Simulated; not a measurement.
Input (B3LYP-D3(BJ)/def2-TZVP):

Input:
```yaml
crystal:
  periodic: [false, false, false]
  atoms:
    - {symbol: C, position_ang: [-0.15095999, 0.00693906, -0.02858576]}
    - {symbol: Cl, position_ang: [1.65328825, 0.07889529, 0.06199820]}
    - {symbol: H, position_ang: [-0.44600068, -0.63263458, -0.82293232]}
    - {symbol: H, position_ang: [-0.48375190, -0.44347743, 0.92774360]}
    - {symbol: H, position_ang: [-0.52656024, 1.00421873, -0.16197165]}
basis:
  gaussian:
    orbitals: def2-TZVP
hamiltonian:
  xc: b3lyp
  dispersion: d3bj
magnetization: {spin_polarized: true, initial_magnetization: 2}
relax: {f_tol: 0.002, max_steps: 150}
```

End of the output:

```
mean field: 0.23 GiB planned
mean field -13606.38955961 eV, -500.0255935737 hartree, gradient 1.9e-7 eV, S^2 2.006763; 0 other end points of the search recorded, 0 dependent functions left out
the calculation of the forces begins
reference -13606.38978474 eV, -500.0256018469 hartree; 14, 12 occupied and 72, 74 virtual orbitals, 575 factors
relax step  58: F+E_penalty+E_count = -13606.47451718 eV  Δ(F+E_penalty+E_count) = -1.783e-6 eV  max|allowed force component| = 8.981e-4 eV/Å  Δτ_max = 0.0068 Å  (90 SCF iters, accepted)
these checks for a lower state are left out or cut short: starts, cluster_reference, orbital_swaps, neighbouring_geometries, increment
integrals: 0.02 GiB planned
575 factors; their error is unknown
mean field: 0.23 GiB planned
mean field evaluation 736: about -13606.3896 eV, gradient 4.6e-6 eV
mean field -13606.38960295 eV, -500.0255951662 hartree, gradient 2.0e-7 eV, S^2 2.006763; 0 other end points of the search recorded, 0 dependent functions left out
the calculation of the forces begins
reference -13606.38982809 eV, -500.0256034400 hartree; 14, 12 occupied and 72, 74 virtual orbitals, 575 factors
relax step  59: F+E_penalty+E_count = -13606.47451746 eV  Δ(F+E_penalty+E_count) = -2.761e-7 eV  max|allowed force component| = 9.121e-4 eV/Å  Δτ_max = 0.0027 Å  (77 SCF iters, accepted)
these checks for a lower state are left out or cut short: starts, cluster_reference, orbital_swaps, neighbouring_geometries, increment
integrals: 0.02 GiB planned
575 factors; their error is unknown
mean field: 0.23 GiB planned
mean field -13606.38966481 eV, -500.0255974395 hartree, gradient 1.0e-7 eV, S^2 2.006764; 0 other end points of the search recorded, 0 dependent functions left out
the calculation of the forces begins
reference -13606.38989003 eV, -500.0256057164 hartree; 14, 12 occupied and 72, 74 virtual orbitals, 575 factors
relax step  60: F+E_penalty+E_count = -13606.47451420 eV  Δ(F+E_penalty+E_count) = +3.259e-6 eV  max|allowed force component| = 4.613e-3 eV/Å  Δτ_max = 0.0050 Å  (85 SCF iters, rejected (line search))
these checks for a lower state are left out or cut short: starts, cluster_reference, orbital_swaps, neighbouring_geometries, increment
integrals: 0.02 GiB planned
575 factors; their error is unknown
mean field: 0.23 GiB planned
mean field -13606.38961265 eV, -500.0255955226 hartree, gradient 8.4e-6 eV, S^2 2.006763; 0 other end points of the search recorded, 0 dependent functions left out
the calculation of the forces begins
reference -13606.38983781 eV, -500.0256037973 hartree; 14, 12 occupied and 72, 74 virtual orbitals, 575 factors
relax step  61: F+E_penalty+E_count = -13606.47451767 eV  Δ(F+E_penalty+E_count) = -2.099e-7 eV  max|allowed force component| = 3.400e-4 eV/Å  Δτ_max = 0.0005 Å  (40 SCF iters, accepted)
integrals: 0.02 GiB planned
575 factors; their error is unknown
mean field: 0.23 GiB planned
mean field evaluation 768: about -13517.2604 eV, gradient 8.9e1 eV
mean field evaluation 800: about -13606.3711 eV, gradient 1.7e0 eV
mean field -13606.38961265 eV, -500.0255955226 hartree, gradient 8.4e-6 eV, S^2 2.006763; 5 other end points of the search recorded, 0 dependent functions left out
the calculation of the forces begins
reference -13606.38983781 eV, -500.0256037973 hartree; 14, 12 occupied and 72, 74 virtual orbitals, 575 factors
Total energy: -13606.47474283 eV, -500.0287239993 hartree
Atom 0 at    -0.568679    -0.124296    -0.280974 Å, force    -0.000340    -0.000022    -0.000154 eV/Å
Atom 1 at     2.333860     0.513721     1.106254 Å, force     0.000054     0.000010     0.000017 eV/Å
Atom 2 at    -1.525634    -0.330441    -0.736288 Å, force     0.000168    -0.000038     0.000040 eV/Å
Atom 3 at     0.198644    -0.884043    -0.286794 Å, force    -0.000001     0.000069     0.000043 eV/Å
Atom 4 at    -0.392175     0.838999     0.174054 Å, force     0.000119    -0.000020     0.000054 eV/Å
Dipole moment:    -0.043501    -0.009597    -0.020812 e Å
```
